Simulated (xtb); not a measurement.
# C4H10P+ (SMILES CCC1C[PH2+]1): GFN0-xTB

What is the vertical singlet–triplet gap of C4H10P+ at GFN0-xTB? 

Program for the calculation: xtb 6.7.1.

4 further runs of the same task are left out: 4 set aside as unsound or not needed.

**1. The structure to begin with**

The species is C4H10P+ (15 atoms), meant as a singlet with charge +1. SMILES: `CCC1C[PH2+]1`. The coordinates come from a GFN2-xTB relaxation. This is one conformer, not always the lowest.

Bond lengths: C1–C2 1.527 Å, C2–C3 1.513 Å, C3–C4 1.531 Å, C3–P5 1.817 Å, C4–P5 1.798 Å, C1–H6 1.086 Å, C1–H7 1.087 Å, C1–H8 1.086 Å, C2–H9 1.091 Å, C2–H10 1.093 Å, C3–H11 1.089 Å, C4–H12 1.084 Å, C4–H13 1.085 Å, P5–H14 1.368 Å, P5–H15 1.369 Å. Some angles: C1–C2–C3 109.2°, C2–C3–C4 119.5°, C2–C3–P5 120.1°, C4–C3–P5 64.3°, C3–C4–P5 65.6°, C3–P5–C4 50.1°, C1–C2–H9 109.4°, C1–C2–H10 109.6°, C3–C2–H9 110.0°, C3–C2–H10 110.3°.

**2. Energy and gradient at GFN0-xTB**

Input file in.coord:

```
$coord angs
    -1.2726400     0.7528600     1.4093600  C
    -0.3854200     1.0126500     0.1935500  C
     0.6444600    -0.0898300     0.0833500  C
     0.2502900    -1.4286600    -0.5449600  C
     1.4111700    -0.4629100    -1.5212900  P
    -1.7851800    -0.2010100     1.3220400  H
    -0.6832100     0.7483500     2.3221700  H
    -2.0187700     1.5372800     1.4911100  H
     0.1105700     1.9775500     0.3074600  H
    -1.0017100     1.0466100    -0.7086800  H
     1.3240400    -0.1441400     0.9322700  H
     0.6066900    -2.3381000    -0.0742700  H
    -0.7639700    -1.5131900    -0.9214100  H
     0.8869500     0.0771300    -2.6638800  H
     2.6767400    -0.9745800    -1.6268200  H
$end
```

On the command line:

```console
$ xtb in.coord --gfn 0 --chrg 1 --grad --json | tee run.log
```

Log:

```text
* xtb version 6.7.1
[...]
          :  # basis functions                  46          :
[...]
          :  # electrons                        30          :
[...]
 Zeroth order Hamiltonian       ...        0 min,  0.001 sec ( 11.168%)
[...]
         ::                     SUMMARY                     ::
         :::::::::::::::::::::::::::::::::::::::::::::::::::::
         :: total energy             -14.723742785295 Eh    ::
         :: gradient norm              0.029568327757 Eh/a0 ::
         :: HOMO-LUMO gap              4.648210008865 eV    ::
         ::.................................................::
         :: H0 energy                -16.285316941062 Eh    ::
         :: repulsion energy           0.249460307624 Eh    ::
         :: electrostat energy         1.315802831522 Eh    ::
         :: -> Gsolv                   0.000000000000 Eh    ::
         ::    -> Gsasa                0.000000000000 Eh    ::
         ::    -> Gshift               0.000000000000 Eh    ::
         :: dispersion energy         -0.003688983379 Eh    ::
         :: short-range corr.          0.000000000000 Eh    ::
         :: add. restraining           0.000000000000 Eh    ::
         :: total charge               1.000000000000 e     ::
         :::::::::::::::::::::::::::::::::::::::::::::::::::::
[...]
        15        2.0000           -0.4229970             -11.5103 (HOMO)
        16                         -0.2521784              -6.8621 (LUMO)
[...]
     #   Z          covCN         q      C6AA      α(0)
     1   6 C        3.755    -0.396    32.610     8.240
     2   6 C        3.832    -0.118    25.447     7.266
     3   6 C        3.807    -0.079    24.620     7.150
     4   6 C        3.752    -0.295    29.790     7.877
     5  15 P        3.842     0.228   153.930    22.231
     6   1 H        0.925     0.211     1.043     1.597
     7   1 H        0.925     0.216     1.023     1.582
     8   1 H        0.925     0.223     0.989     1.555
     9   1 H        0.924     0.162     1.315     1.793
    10   1 H        0.924     0.149     1.396     1.848
    11   1 H        0.925     0.150     1.391     1.844
    12   1 H        0.926     0.204     1.077     1.623
    13   1 H        0.925     0.191     1.145     1.673
    14   1 H        0.978     0.071     2.069     2.248
[...]
     #   Z sym  total        # sym  WBO       # sym  WBO       # sym  WBO
 ---------------------------------------------------------------------------
     1   6 C    3.979 --     2 C    1.013     8 H    0.983     7 H    0.982
                             6 H    0.982
     2   6 C    3.989 --     1 C    1.013     3 C    1.007     9 H    0.974
                            10 H    0.974
     3   6 C    3.965 --     2 C    1.007     5 P    0.998    11 H    0.965
                             4 C    0.948
     4   6 C    3.961 --     5 P    1.038    12 H    0.968    13 H    0.966
                             3 C    0.948
     5  15 P    3.976 --     4 C    1.038     3 C    0.998    14 H    0.929
                            15 H    0.927
     6   1 H    0.981 --     1 C    0.982
     7   1 H    0.981 --     1 C    0.982
     8   1 H    0.983 --     1 C    0.983
[...]
          | TOTAL ENERGY              -14.723742785295 Eh   |
          | GRADIENT NORM               0.029568327757 Eh/α |
          | HOMO-LUMO GAP               4.648210008865 eV   |
           -------------------------------------------------
[...]
```

Standard error:

```text
normal termination of xtb
```

Wall time 0.042 s (1 thread of Intel Xeon Platinum 8259CL at 2.50GHz (Skylake/Cascade Lake), shared host).

**3. The triplet, same level**

Input file coord:

```
$coord
     -2.404941055244      1.422699210186      2.663304411003  c
     -0.728338242953      1.913631160102      0.365756491421  c
      1.217852898276     -0.169754097775      0.157508672488  c
      0.472979551733     -2.699776125208     -1.029825148876  c
      2.666724815288     -0.874773120351     -2.874821456132  p
     -3.373501283159     -0.379853848311      2.498293525800  h
     -1.291079785606      1.414176545364      4.388265314822  h
     -3.814922408611      2.905038176865      2.817789521691  h
      0.208947017600      3.737027897754      0.581015194277  h
     -1.892957556299      1.977806259295     -1.339211110000  h
      2.502072978050     -0.272385123604      1.761734974205  h
      1.146477942549     -4.418368651988     -0.140349959276  h
     -1.443694067430     -2.859514674522     -1.741212548491  h
      1.676092586237      0.145754575992     -5.034003628868  h
      5.058305506831     -1.841689286538     -3.074244254064  h
$end
```

On the command line:

```console
$ xtb coord --grad --gfn 0 -c 1 -u 2 --json > coord.out
```

Log:

```text
* xtb version 6.7.1
[...]
          :  # basis functions                  46          :
[...]
          :  # electrons                        30          :
[...]
 Zeroth order Hamiltonian       ...        0 min,  0.001 sec ( 10.144%)
[...]
         ::                     SUMMARY                     ::
         :::::::::::::::::::::::::::::::::::::::::::::::::::::
         :: total energy             -14.552924210639 Eh    ::
         :: gradient norm              0.124687547112 Eh/a0 ::
         :: HOMO-LUMO gap              2.065051101550 eV    ::
         ::.................................................::
         :: H0 energy                -16.114498366398 Eh    ::
         :: repulsion energy           0.249460307617 Eh    ::
         :: electrostat energy         1.315802831522 Eh    ::
         :: -> Gsolv                   0.000000000000 Eh    ::
         ::    -> Gsasa                0.000000000000 Eh    ::
         ::    -> Gshift               0.000000000000 Eh    ::
         :: dispersion energy         -0.003688983379 Eh    ::
         :: short-range corr.          0.000000000000 Eh    ::
         :: add. restraining           0.000000000000 Eh    ::
         :: total charge               1.000000000000 e     ::
         :::::::::::::::::::::::::::::::::::::::::::::::::::::
[...]
        16        1.0000           -0.2521784              -6.8621 (HOMO)
        17                         -0.1762892              -4.7971 (LUMO)
[...]
     #   Z          covCN         q      C6AA      α(0)
     1   6 c        3.755    -0.396    32.610     8.240
     2   6 c        3.832    -0.118    25.447     7.266
     3   6 c        3.807    -0.079    24.620     7.150
     4   6 c        3.752    -0.295    29.790     7.877
     5  15 p        3.842     0.228   153.930    22.231
     6   1 h        0.925     0.211     1.043     1.597
     7   1 h        0.925     0.216     1.023     1.582
     8   1 h        0.925     0.223     0.989     1.555
     9   1 h        0.924     0.162     1.315     1.793
    10   1 h        0.924     0.149     1.396     1.848
    11   1 h        0.925     0.150     1.391     1.844
    12   1 h        0.926     0.204     1.077     1.623
    13   1 h        0.925     0.191     1.145     1.673
    14   1 h        0.978     0.071     2.069     2.248
[...]
     #   Z sym  total        # sym  WBO       # sym  WBO       # sym  WBO
 ---------------------------------------------------------------------------
     1   6 c    3.976 --     6 h    0.981     7 h    0.981     8 h    0.977
                             2 c    0.977
     2   6 c    3.986 --     3 c    1.017     1 c    0.977     9 h    0.973
                            10 h    0.972
     3   6 c    3.796 --     4 c    1.089     2 c    1.017    11 h    0.957
                             5 p    0.683
     4   6 c    3.874 --     3 c    1.089    12 h    0.962    13 h    0.959
                             5 p    0.763
     5  15 p    3.430 --    14 h    0.937    15 h    0.934     4 c    0.763
                             3 c    0.683
     6   1 h    0.983 --     1 c    0.981
     7   1 h    0.987 --     1 c    0.981
     8   1 h    0.983 --     1 c    0.977
[...]
          | TOTAL ENERGY              -14.552924210639 Eh   |
          | GRADIENT NORM               0.124687547112 Eh/α |
          | HOMO-LUMO GAP               2.065051101550 eV   |
           -------------------------------------------------
[...]
```

Standard error:

```text
normal termination of xtb
```

Wall time 0.048 s (1 thread of Intel Xeon Platinum 8259CL at 2.50GHz (Skylake/Cascade Lake), shared host).

**4. Outcome**

Level: GFN0-xTB.

| quantity | value |
| --- | --- |
| singlet: total energy | -14.72374 Eh |
| singlet: HOMO energy | -11.51 eV |
| singlet: LUMO energy | -6.86 eV |
| singlet: HOMO–LUMO gap | 4.65 eV |
| singlet: dispersion energy | -9.69 kJ/mol |
| singlet: largest force on an atom | 0.983 eV/Å |
| singlet: mean polarisability (D4 model) | 70.7 bohr³ |
| triplet: total energy | -14.55292 Eh |
| triplet: HOMO energy (partly filled) | -6.86 eV |
| triplet: LUMO energy | -4.80 eV |
| triplet: dispersion energy | -9.69 kJ/mol |
| triplet: largest force on an atom | 4.900 eV/Å |
| triplet: mean polarisability (D4 model) | 70.7 bohr³ |
| vertical energy of the triplet above the singlet | 4.648 eV |

**Reading.** The method runs without spin polarisation, so open shells lack the exchange term that lowers high spin: such gaps come out too high and can have the wrong sign. The largest force (singlet) is 0.98 eV/Å: the shape isn't a stationary point for this species at this level. At this shape the triplet lies 4.65 eV (107 kcal/mol) above the singlet.
